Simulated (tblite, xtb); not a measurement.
C3H8, triplet, at the geometry of the source list (a higher spin typed on purpose: for a closed-shell molecule this is an excited state). Base run: GFN1-xTB (xtb).

Geometry (Å):
```xyz
11

C      1.1284     0.5163    -0.3186
C      0.1319    -0.6060    -0.0596
C     -1.2270    -0.0637     0.3631
H      2.0927     0.1134    -0.6192
H      0.7685     1.1707    -1.1096
H      1.2712     1.1139     0.5791
H      0.5200    -1.2620     0.7231
H      0.0172    -1.2052    -0.9659
H     -1.9266    -0.8763     0.5441
H     -1.1369     0.5210     1.2761
H     -1.6396     0.5777    -0.4126
```
Charge 0, spin multiplicity 3.
All else is at xtb's defaults.
Base energy -10.31537 Eh.

Programs used: tblite, xtb; a row that names a program was run with it.

Each row names what was changed in the base input (with any setting that the change needs).

| change | ΔE vs base (kJ/mol) | dipole (D) | G_solv (kcal/mol) | SCF cycles |
|---|---|---|---|---|
| base | 0.00 | 0.77 | - | 21 |
| program = tblite; method = gfn1; option = (--efield, 0,0,0.1) | -0.10 | - | - | - |
| program = tblite; method = gfn1; option = --spin-polarized | -36.0 | - | - | - |
| program = tblite; method = gfn1; option = (--etemp, 2000) | -46.7 | - | - | - |
| alpb = water | 4.95 | 1.06 | 1.09 | 20 |
| alpb = ether | -3.52 | 0.97 | -0.89 | 18 |
| acc = 1000 | 0.37 | 1.03 | - | 13 |
| gbsa = water | 4.29 | 1.13 | 0.90 | 17 |
| etemp = 1000 | -16.86 | 0.75 | - | 16 |
| alpb = acetonitrile | -3.64 | 1.00 | -0.92 | 20 |

ALPB and GBSA are two models with their own fitted parameters for each solvent, which aren't always the measured dielectric constant.
